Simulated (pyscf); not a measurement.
One four-centre exchange on the singlet surface with elements of a group swapped. ωB97M-D3(BJ)/def2-TZVP, kcal/mol, from the separated reactants. Structures and frequencies: ωB97X-D3(BJ)/def2-SVP in PySCF.

```tsv
step	barrier	reaction energy	imaginary mode (i cm⁻¹)
`[OH][Zr]([OH])([F])[F]` + `[H][H]` → `[OH2]` + `[OH][ZrH]([F])[F]`	32.7	+36.8	1056
`[OH][Hf]([OH])([F])[F]` + `[H][H]` → `[OH2]` + `[OH][HfH]([F])[F]`	…	…	1065
`[OH][Ti]([OH])([F])[F]` + `[H][H]` → `[OH2]` + `[OH][TiH]([F])[F]`	35.4	+30.8	1246
```

Q: What belongs in the gaps?

A: 
- `[OH][Hf]([OH])([F])[F]` + `[H][H]` → `[OH2]` + `[OH][HfH]([F])[F]`, barrier: 31.6
- `[OH][Hf]([OH])([F])[F]` + `[H][H]` → `[OH2]` + `[OH][HfH]([F])[F]`, reaction energy: +35.6

Row 1: On the product side the descent ends in an adduct with a O–Zr contact (not fully relaxed), 17.2 kcal/mol under the separated species and 10.8 kcal/mol under the saddle at ωB97X-D3(BJ)/def2-TZVP. Row 2: On the product side the descent ends in an adduct with a Hf–O contact, 18.7 kcal/mol under the separated species and 12.4 kcal/mol under the saddle at ωB97X-D3(BJ)/def2-TZVP. Row 3: On the product side the descent ends in an adduct with a O–Ti contact, 13.5 kcal/mol under the separated species and 15.9 kcal/mol under the saddle at ωB97X-D3(BJ)/def2-TZVP. Each row is the saddle that its search found. Elements past Kr carry the def2 core potentials, without spin-orbit coupling.
